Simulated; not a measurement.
in.yaml

```yaml
crystal:
  periodic: [false, false, false]
  atoms:
    - {symbol: Al, position_ang: [0.000000, 0.000000, 0.000000]}
    - {symbol: H, position_ang: [0.950024, 0.951316, 0.950557]}
    - {symbol: H, position_ang: [-0.953809, -0.947378, 0.950700]}
    - {symbol: H, position_ang: [-0.947451, 0.949943, -0.954490]}
    - {symbol: H, position_ang: [0.951236, -0.953882, -0.946767]}
basis:
  gaussian: {orbitals: aug-cc-pVDZ}
total_charge: -1
magnetization: {spin_polarized: true, initial_magnetization: 2}
correlation: {method: ccsd_t, electrons: outside_noble_gas}
output: {forces: true}
```

```sh
$ dft run in.yaml --threads 1 --pin off --events-out ev --progress --plain --max-ram 4096MiB --backend cpu
```

The program prints:

```
605 factors; integrals over basis functions are off by at most 4.1e-4 eV
mean field evaluation 1: about -6639.0048 eV, gradient 1.1e1 eV
mean field evaluation 2: about -6639.0054 eV, gradient 1.1e1 eV
mean field evaluation 4: about -6640.8720 eV, gradient 1.4e0 eV
mean field evaluation 8: about -6640.9204 eV, gradient 5.8e-4 eV
mean field evaluation 16: about -6640.9204 eV, gradient 9.2e-5 eV
mean field evaluation 32: about -6641.0422 eV, gradient 1.7e-1 eV
mean field evaluation 64: about -6641.2248 eV, gradient 2.2e-1 eV
mean field evaluation 96: about -6640.5089 eV, gradient 7.5e-3 eV
mean field evaluation 128: about -6641.2243 eV, gradient 2.3e-1 eV
mean field evaluation 160: about -6640.9367 eV, gradient 5.0e-2 eV
...
mean field evaluation 2464: about -6638.8055 eV, gradient 4.6e-2 eV
mean field evaluation 2496: about -6641.0439 eV, gradient 3.2e-2 eV
mean field -6641.23185690 eV, -244.0607691523 hartree, gradient 2.1e-6 eV, S^2 2.007136; 39 other end points of the search recorded, 0 dependent functions left out
determinant -6641.23185690 eV, -244.0607691523 hartree, with singles and doubles -6644.52882444 eV, -244.1819304749 hartree
determinant -6641.04490631 eV, -244.0538988450 hartree, with singles and doubles -6644.35366272 eV, -244.1754934004 hartree
determinant -6641.04477992 eV, -244.0538942003 hartree, with singles and doubles -6644.35343687 eV, -244.1754851004 hartree
determinant -6640.99074940 eV, -244.0519086151 hartree, with singles and doubles -6644.48784928 eV, -244.1804246655 hartree
determinant -6640.93682297 eV, -244.0499268556 hartree, with singles and doubles -6644.41609725 eV, -244.1777878268 hartree
determinant -6640.92037718 eV, -244.0493224838 hartree, with singles and doubles -6644.34718927 eV, -244.1752555054 hartree
determinant -6640.70312020 eV, -244.0413384371 hartree, with singles and doubles -6644.11211065 eV, -244.1666165254 hartree
determinant -6640.62869179 eV, -244.0386032436 hartree, with singles and doubles -6644.14713009 eV, -244.1679034661 hartree
determinant -6640.54379254 eV, -244.0354832535 hartree, with singles and doubles -6644.33065609 eV, -244.1746479221 hartree
determinant -6640.50893812 eV, -244.0342023773 hartree, with singles and doubles -6644.30909857 eV, -244.1738556979 hartree
determinant -6640.25658736 eV, -244.0249286579 hartree, with singles and doubles -6644.23921760 eV, -244.1712876196 hartree
determinant -6639.74024145 eV, -244.0059532958 hartree, with singles and doubles -6643.03545658 eV, -244.1270502183 hartree
determinant -6639.34479915 eV, -243.9914210590 hartree, with singles and doubles -6643.03212128 eV, -244.1269276483 hartree
determinant -6639.15082682 eV, -243.9842927077 hartree, with singles and doubles -6642.79906351 eV, -244.1183629332 hartree
determinant -6638.80547223 eV, -243.9716011605 hartree, with singles and doubles -6642.42435947 eV, -244.1045928136 hartree
determinant -6638.67239365 eV, -243.9667106129 hartree, with singles and doubles -6642.75042638 eV, -244.1165755515 hartree
determinant -6638.65010661 eV, -243.9658915791 hartree, with singles and doubles -6642.77339160 eV, -244.1174195079 hartree
determinant -6641.23185690 eV, -244.0607691523 hartree, with singles and doubles -6644.51320028 eV, -244.1813562975 hartree
determinant -6641.04490631 eV, -244.0538988450 hartree, with singles and doubles -6644.34142221 eV, -244.1750435698 hartree
determinant -6641.04477992 eV, -244.0538942003 hartree, with singles and doubles -6644.34042388 eV, -244.1750068818 hartree
determinant -6640.99074940 eV, -244.0519086151 hartree, with singles and doubles -6644.45846683 eV, -244.1793448802 hartree
determinant -6640.93682297 eV, -244.0499268556 hartree, with singles and doubles -6644.38759917 eV, -244.1767405419 hartree
determinant -6641.23185690 eV, -244.0607691523 hartree, with singles and doubles -6644.51493330 eV, -244.1814199847 hartree
determinant -6641.04490631 eV, -244.0538988450 hartree, with singles and doubles -6644.34381444 eV, -244.1751314828 hartree
determinant -6641.04477992 eV, -244.0538942003 hartree, with singles and doubles -6644.34378297 eV, -244.1751303262 hartree
determinant -6640.99074940 eV, -244.0519086151 hartree, with singles and doubles -6644.46323590 eV, -244.1795201404 hartree
determinant -6640.93682297 eV, -244.0499268556 hartree, with singles and doubles -6644.38723286 eV, -244.1767270801 hartree
determinant -6640.92037718 eV, -244.0493224838 hartree, with singles and doubles -6644.34697861 eV, -244.1752477636 hartree
determinant -6640.70312020 eV, -244.0413384371 hartree, with singles and doubles -6644.13513240 eV, -244.1674625591 hartree
determinant -6640.62869179 eV, -244.0386032436 hartree, with singles and doubles -6644.17544870 eV, -244.1689441558 hartree
determinant -6640.54379254 eV, -244.0354832535 hartree, with singles and doubles -6644.33031008 eV, -244.1746352068 hartree
determinant -6640.50893812 eV, -244.0342023773 hartree, with singles and doubles -6644.30851135 eV, -244.1738341182 hartree
determinant -6640.25658736 eV, -244.0249286579 hartree, with singles and doubles -6644.23805271 eV, -244.1712448107 hartree
5 core orbitals not correlated: weight in the atoms' cores, before any rotation towards them, 1.000 or more for the frozen orbitals, at most 0.000 for the correlated occupied ones
reference -6641.23185690 eV, -244.0607691523 hartree; 5, 3 occupied and 53, 55 virtual orbitals, 621 factors
second order -2.46134203 eV of doubles, -0.00000000 eV of singles
cycle   1  -3.28307919 eV  change   -2.8e-6 eV  update   2.6e-6
cycle   2  -3.28307980 eV  change   -6.1e-7 eV  update   1.8e-6
cycle   3  -3.28307921 eV  change    5.9e-7 eV  update   7.5e-7
cycle   4  -3.28307836 eV  change    8.5e-7 eV  update   3.1e-7
cycle   5  -3.28307820 eV  change    1.6e-7 eV  update   1.6e-7
cycle   6  -3.28307813 eV  change    6.8e-8 eV  update   1.1e-7
cycle   7  -3.28307813 eV  change   -1.1e-9 eV  update   6.8e-8
perturbative correction -0.07519770 eV, -0.0027634644 hartree
the calculation of the forces begins
mean field evaluation 2528: about -6641.2329 eV, gradient 1.9e-2 eV
WARN: the results are in doubt because the forces break the atoms' symmetry
Total energy: -6644.59013273 eV, -244.1841835128 hartree
Atom 0 at     0.000000     0.000000     0.000000 Å, force    -2.120752     2.126651     2.110784 eV/Å
Atom 1 at     0.950024     0.951316     0.950557 Å, force     0.399109    -0.475770    -0.472473 eV/Å
Atom 2 at    -0.953809    -0.947378     0.950700 Å, force     0.474654    -0.400429    -0.472479 eV/Å
Atom 3 at    -0.947451     0.949943    -0.954490 Å, force     0.474403    -0.475717    -0.396878 eV/Å
Atom 4 at     0.951236    -0.953882    -0.946767 Å, force     0.772586    -0.774735    -0.768955 eV/Å
Dipole moment:    -0.812554     0.814814     0.808736 e Å
In doubt: the forces break the atoms' symmetry
```

Ran on 1 thread of AMD EPYC 7R13, shared host: 65 s wall, 0.32 GiB peak host memory.
